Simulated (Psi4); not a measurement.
# CH7AlSi (SMILES [CH3][AlH][SiH3]) at wB97X-V/cc-pVDZ

Aim: the energy change on altering one bond length of CH7AlSi at wB97X-V/cc-pVDZ, from 2 runs. 

Program for the calculation: Psi4 1.11.

2 further runs of the same task are left out: 2 set aside as unsound or not needed. Runs told in other sessions of the task aren't counted.

### 1 The molecule

CH7AlSi: 10 atoms, total charge 0, spin state singlet. SMILES: `[CH3][AlH][SiH3]`. The shape is that of a PBE0-D4/def2-TZVP optimisation.

Bond lengths: C1–Al2 1.953 Å, Al2–Si3 2.461 Å, C1–H4 1.096 Å, C1–H5 1.092 Å, C1–H6 1.096 Å, Al2–H7 1.593 Å, Si3–H8 1.494 Å, Si3–H9 1.494 Å, Si3–H10 1.490 Å. Some angles: C1–Al2–Si3 120.6°, C1–Al2–H7 118.9°, Si3–Al2–H7 120.4°, Al2–C1–H4 110.5°, Al2–C1–H5 113.7°, Al2–C1–H6 110.2°, Al2–Si3–H8 110.9°, Al2–Si3–H9 110.7°, Al2–Si3–H10 114.1°, H4–C1–H5 108.0°.

### 2 The energy at wB97X-V/cc-pVDZ

Contents of ch7alsi_ase.py:

```python
import numpy as np
from ase.calculators.psi4 import Psi4
from ase import Atoms

a = Atoms(['C', 'Al', 'Si', 'H', 'H', 'H', 'H', 'H', 'H', 'H'], positions=[
    [-1.428400, 0.967200, -0.792400],
    [0.409100, 0.309500, -0.720900],
    [1.161700, -1.107300, 1.145400],
    [-1.909200, 0.659300, -1.727500],
    [-2.050600, 0.624100, 0.036600],
    [-1.438000, 2.063000, -0.790400],
    [1.416900, 0.709200, -1.887700],
    [0.334900, -2.347600, 1.241000],
    [1.000200, -0.395000, 2.448500],
    [2.586600, -1.533600, 1.050400],
])
calc = Psi4(atoms=a, method='wb97x-v', basis='cc-pVDZ', memory='2200MB', num_threads=1, charge=0, multiplicity=1, label='ch7alsi')
calc.psi4.set_options({'puream': True, 'e_convergence': 1e-09, 'd_convergence': 1e-08, 'scf_type': 'pk', 'dft_radial_points': 99, 'dft_spherical_points': 590})
a.calc = calc

print(f'energy: {a.get_potential_energy():.6f} eV')
```

Started as:

```sh
$ python ch7alsi_ase.py
```

ch7alsi.dat:

```text
=> Loading Basis Set <=

    Name: CC-PVDZ
    Role: ORBITAL
    Keyword: BASIS

         ---------------------------------------------------------
                                   SCF
                              RKS Reference
                        1 Threads,   2098 MiB Core
         ---------------------------------------------------------

  ==> Geometry <==

    Molecular point group: c1
    Full point group: C1

    Geometry (in Angstrom), charge = 0, multiplicity = 1:

       Center              X                  Y                   Z               Mass
    ------------   -----------------  -----------------  -----------------  -----------------
         C           -1.784261729911     1.119118639622    -0.839131947114    12.000000000000
         AL           0.053238270089     0.461418639622    -0.767631947114    26.981538530000
         SI           0.805838270089    -0.955381360378     1.098668052886    27.976926534650
         H           -2.265061729911     0.811218639622    -1.774231947114     1.007825032230
         H           -2.406461729911     0.776018639622    -0.010131947114     1.007825032230
         H           -1.793861729911     2.214918639622    -0.837131947114     1.007825032230
         H            1.061038270089     0.861118639622    -1.934431947114     1.007825032230
         H           -0.020961729911    -2.195681360378     1.194268052886     1.007825032230
         H            0.644338270089    -0.243081360378     2.401768052886     1.007825032230
         H            2.230738270089    -1.381681360378     1.003668052886     1.007825032230

  Running in c1 symmetry.

  Rotational constants: A =      0.53044  B =      0.09159  C =      0.08144 [cm^-1]
  Rotational constants: A =  15902.23897  B =   2745.71553  C =   2441.57726 [MHz]
  Nuclear repulsion =  127.815678252016326

  Charge       = 0
  Multiplicity = 1
  Electrons    = 40
  Nalpha       = 20
  Nbeta        = 20

  ==> Algorithm <==

  SCF Algorithm Type is PK.
  DIIS enabled.
  MOM disabled.
  Fractional occupation disabled.
  Guess Type is SAD.
  Energy threshold   = 1.00e-09
  Density threshold  = 1.00e-08
  Integral threshold = 1.00e-12

  ==> Primary Basis <==

  Basis Set: CC-PVDZ
    Blend: CC-PVDZ
    Number of shells: 43
    Number of basis functions: 85
    Number of Cartesian functions: 88
    Spherical Harmonics?: true
    Max angular momentum: 2

  ==> DFT Potential <==

   => LibXC <=

    Version 7.1.2

   => Composite Functional: WB97X-V <=

    wB97X-V Hyb-GGA Exchange-Correlation Functional

    Deriv               =              1
    GGA                 =           TRUE
    Meta                =          FALSE

    Exchange Hybrid     =           TRUE
    MP2 Hybrid          =          FALSE

   => Exchange-Correlation Functionals <=

    1.0000   wB97X-V range-separated functional

   => Exact (HF) Exchange <=

    0.8330            HF,LR [omega = 0.3000]
    0.1670               HF

   => LibXC Density Thresholds  <==

    XC_HYB_GGA_XC_WB97X_V:  1.00E-14

   => VV10 Non-Local Parameters <=

    VV10 B              =     6.0000E+00
    VV10 C              =     1.0000E-02

   => Molecular Quadrature <=

    Radial Scheme          =       TREUTLER
    Pruning Scheme         =           NONE
    Nuclear Scheme         =       TREUTLER

    Blocking Scheme        =         OCTREE
    BS radius alpha        =              1
    Pruning alpha          =              1
    Radial Points          =             99
    Spherical Points       =            590
    Total Points           =         555283
    Total Blocks           =           3933
    Max Points             =            256
    Max Functions          =             85
    Weights Tolerance      =       1.00E-15

  ==> Integral Setup <==

  Using in-core PK algorithm.
   Calculation information:
      Number of atoms:                  10
      Number of AO shells:              43
      Number of primitives:            157
      Number of atomic orbitals:        88
      Number of basis functions:        85

      Integral cutoff                 1.00e-12
      Number of threads:                 1

  Performing in-core PK
  Using 20044020 doubles for integral storage.
  We computed 414885 shell quartets total.
  Whereas there are 447931 unique shell quartets.

  Computing range-separated integrals for PK
  We computed 414885 wK shell quartets total.
  Whereas there are 447931 wK unique shell quartets.

  ==> DiskJK: Disk-Based J/K Matrices <==

    J tasked:                  Yes
    K tasked:                  Yes
    wK tasked:                 Yes
    Omega:               3.000E-01
    Memory [MiB]:              443
    Schwarz Cutoff:          1E-12

  Cached 100.0% of DFT collocation blocks in 1.103 [GiB].

  Minimum eigenvalue in the overlap matrix is 9.6436648562E-03.
  Reciprocal condition number of the overlap matrix is 1.8676272814E-03.
    Using symmetric orthogonalization.

  ==> Pre-Iterations <==

  SCF Guess: Superposition of Atomic Densities via on-the-fly atomic UHF (no occupation information).

   -------------------------
    Irrep   Nso     Nmo
   -------------------------
     A         85      85
   -------------------------
    Total      85      85
   -------------------------

  ==> Iterations <==

                        Total Energy        Delta E     RMS |[F,P]|

   @RKS iter SAD:  -573.18712170021627   -5.73187e+02   0.00000e+00
   @RKS iter   1:  -573.97856893065614   -7.91447e-01   5.79168e-03 ADIIS/DIIS
   @RKS iter   2:  -574.05055684972888   -7.19879e-02   4.04909e-03 ADIIS/DIIS
   @RKS iter   3:  -574.11494965830695   -6.43928e-02   3.03030e-04 ADIIS/DIIS
   @RKS iter   4:  -574.11571950902874   -7.69851e-04   8.44697e-05 DIIS
   @RKS iter   5:  -574.11579862369865   -7.91147e-05   1.78945e-05 DIIS
   @RKS iter   6:  -574.11580279530028   -4.17160e-06   3.09575e-06 DIIS
   @RKS iter   7:  -574.11580295127658   -1.55976e-07   6.42385e-07 DIIS
   @RKS iter   8:  -574.11580295624969   -4.97312e-09   1.48672e-07 DIIS
   @RKS iter   9:  -574.11580295658143   -3.31738e-10   2.83013e-08 DIIS
   @RKS iter  10:  -574.11580295659530   -1.38698e-11   6.41164e-09 DIIS
  Energy and wave function converged.

  ==> Post-Iterations <==

   Electrons on quadrature grid:
      Ntotal   =   39.9999994426 ; deviation = -5.574e-07

    Orbital Energies [Eh]
    ---------------------

    Doubly Occupied:

       1A    -66.131579     2A    -56.075584     3A    -10.258497
       4A     -5.374761     5A     -4.248101     6A     -3.724769
       7A     -3.724649     8A     -3.723648     9A     -2.797840
      10A     -2.789320    11A     -2.788486    12A     -0.810290
      13A     -0.652470    14A     -0.507389    15A     -0.499902
      16A     -0.497635    17A     -0.440681    18A     -0.439870
      19A     -0.387597    20A     -0.350521

    Virtual:

      21A      0.008130    22A      0.092008    23A      0.103413
      24A      0.137719    25A      0.145896    26A      0.163660
      27A      0.195518    28A      0.210325    29A      0.216903
      30A      0.220123    31A      0.286334    32A      0.297638
      33A      0.322987    34A      0.329118    35A      0.345385
      36A      0.365825    37A      0.380977    38A      0.391705
      39A      0.409332    40A      0.464628    41A      0.511977
      42A      0.550265    43A      0.558225    44A      0.569711
      45A      0.570135    46A      0.585371    47A      0.616328
      48A      0.646504    49A      0.674352    50A      0.681368
      51A      0.764354    52A      0.768164    53A      0.782133
      54A      0.843018    55A      0.915226    56A      0.950675
      57A      1.001416    58A      1.011255    59A      1.180174
      60A      1.218861    61A      1.241351    62A      1.358384
      63A      1.481530    64A      1.499504    65A      1.539367
      66A      1.546976    67A      1.617044    68A      1.658178
      69A      1.664176    70A      1.735959    71A      1.760848
      72A      1.772354    73A      1.789474    74A      1.817854
      75A      1.864800    76A      1.945952    77A      2.000287
      78A      2.088761    79A      2.097653    80A      2.115740
      81A      2.223934    82A      2.238622    83A      2.549596
      84A      2.573919    85A      2.584489

    Final Occupation by Irrep:
              A
    DOCC [    20 ]
    NA   [    20 ]
    NB   [    20 ]

  @RKS Final Energy:  -574.11580295659530

   => Energetics <=

    Nuclear Repulsion Energy =            127.8156782520163262
    One-Electron Energy =               -1048.0100233209423095
    Two-Electron Energy =                 380.6167990921211981
    DFT Exchange-Correlation Energy =     -34.7028427195785696
    Empirical Dispersion Energy =           0.0000000000000000
    VV10 Nonlocal Energy =                  0.1645857397880187
    Total Energy =                       -574.1158029565953029

Computation Completed

Properties will be evaluated at   0.000000,   0.000000,   0.000000 [a0]

Properties computed using the SCF density matrix

 Multipole Moments:

 ------------------------------------------------------------------------------------
     Multipole            Electronic (a.u.)      Nuclear  (a.u.)        Total (a.u.)
 ------------------------------------------------------------------------------------

 L = 1.  Multiply by 2.5417464519 to convert [e a0] to [Debye]
 Dipole X            :          2.0951183           -2.4225707           -0.3274524
 Dipole Y            :         -0.1193312            0.3413707            0.2220395
 Dipole Z            :         -0.9617858            0.7769082           -0.1848776
 Magnitude           :                                                    0.4366993

 ------------------------------------------------------------------------------------

	total time  =        128 seconds =       2.13 minutes
```

The script printed:

```text
energy: -15622.486737 eV
```

Wall time 2.2 min (1 thread of Intel Xeon Platinum 8559C (Emerald Rapids), shared host); peak memory 1.7 GiB.

(Continued in part 2 of 2.)
